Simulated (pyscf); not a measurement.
Concerted two-bond exchange: CH₄ (SMILES C) + •C≡CH (SMILES [C]#C) -> HC≡C–CH₃ (SMILES C#CC) + H• (SMILES [H])

Gas phase, doublet surface, charge 0. Bonds broken: C1–H2, C7–H8. Bonds formed: C1–C7, C6–H8. Optimised with ωB97X-D3(BJ)/def2-SVP in PySCF. MP2 and CC: frozen core, UHF for open shells. ΔMP2 is the change of the MP2 total energy from the triple- to the quadruple-zeta basis.

Transition state (Å):

```xyz
8

C     -0.9856    -0.1622     0.0483
H     -1.7899    -0.7806     1.1076
H     -0.5467    -1.1667     0.0212
H     -1.9812     0.0264    -0.3711
H     -0.6237     0.5259     0.8181
C      0.6158     1.4067    -1.0385
C     -0.1162     0.4087    -1.3941
H     -0.3493    -0.1665    -2.2884
```

One imaginary mode, 1597i cm⁻¹; descent along it reached the two sides named.

```json
[
 {"bond": "C1–H2", "change": "breaks", "reactant side (Å)": "1.099", "saddle": "1.467", "product side": "3.8"},
 {"bond": "C7–H8", "change": "breaks", "reactant side (Å)": "1.077", "saddle": "1.089", "product side": "1.758"},
 {"bond": "C1–C7", "change": "forms", "reactant side (Å)": "3.6", "saddle": "1.778", "product side": "1.462"},
 {"bond": "C6–H8", "change": "forms", "reactant side (Å)": "2.288", "saddle": "2.229", "product side": "1.116"}
]
```

Electronic energies relative to the separated reactants (kcal/mol):

| level | barrier | reaction energy | reverse barrier |
|---|---|---|---|
| ωB97X-D3(BJ)/def2-TZVP | 50.5 | -24.0 | 74.5 |
| PBE/def2-TZVP | 42.1 | -24.2 | 66.3 |
| r²SCAN/def2-TZVP | 46.5 | -19.1 | 65.7 |
| B3LYP-D3(BJ)/def2-TZVP | 47.6 | -20.5 | 68.1 |
| PBE0-D3(BJ)/def2-TZVP | 46.7 | -24.3 | 71.0 |
| M06-2X/def2-TZVP | 53.9 | -20.8 | 74.7 |
| ωB97M-D3(BJ)/def2-TZVP | 49.5 | -23.1 | 72.5 |
| HF/def2-TZVP | 73.7 | -10.8 | 84.5 |
| MP2/def2-QZVPP | 49.1 | -39.0 | 88.1 |
| CCSD/def2-TZVPP | 59.1 | -17.0 | 76.1 |
| CCSD(T)/def2-TZVPP | 55.7 | -18.7 | 74.4 |
| CCSD(T)/def2-TZVPP + ΔMP2(QZVPP) | 54.9 | -19.7 | 74.6 |

With CCSD(T)/def2-TZVPP + ΔMP2(QZVPP) energies and thermal terms (ideal gas, 1 atm, RRHO with modes under 100 cm⁻¹ raised to 100, one conformer, R ln 2 for chiral ones without a mode under 150 cm⁻¹), in kcal/mol:

| T (K) | ΔH‡ | ΔG‡ | ΔH | ΔG |
|---|---|---|---|---|
| 298 | 51.3 | 59.3 | -22.4 | -19.9 |
| 600 | 51.7 | 67.3 | -21.6 | -17.8 |
| 900 | 52.5 | 74.9 | -20.6 | -16.1 |
| 1200 | 53.3 | 82.2 | -19.6 | -14.7 |

This saddle turned up in a search for another step; its sides and bond changes are read from the two ends of the descent. This is the saddle that the search found; another between the same sides may lie lower. The CCSD(T) − MP2 part came from the unnamed code, without density fitting, on the same reference. An open-shell T1 diagnostic exceeds 0.045. A UHF reference is spin-contaminated (<S²> up to 1.15), which harms MP2 most. C₂H has a Π state close over its Σ ground state, and the state reached was not checked.
